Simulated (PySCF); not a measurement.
PySCF input:

```python
from pyscf import gto, scf, dft

mol = gto.M(
    atom='''
    P    -0.00000000   -0.00000000   -1.03508465
    P     0.00000000    0.00000000    1.03508465
    ''',
    basis='def2-tzvpd',
    charge=0,
    spin=2,
    symmetry='D2h',
    verbose=4,
)

mf = dft.UKS(mol, xc='pw6b95').density_fit(auxbasis='def2-universal-jkfit')
mf.grids.level = 3
mf.conv_tol = 1e-9
mf.max_cycle = 100
mf.max_memory = 1500
mf.kernel()
if not mf.converged:
    mf = mf.newton()
    mf.kernel(mf.make_rdm1())
mf.analyze()
```

Q: Predict the final energy.

A: -683.20053 Eh (PW6B95/def2-TZVPD).
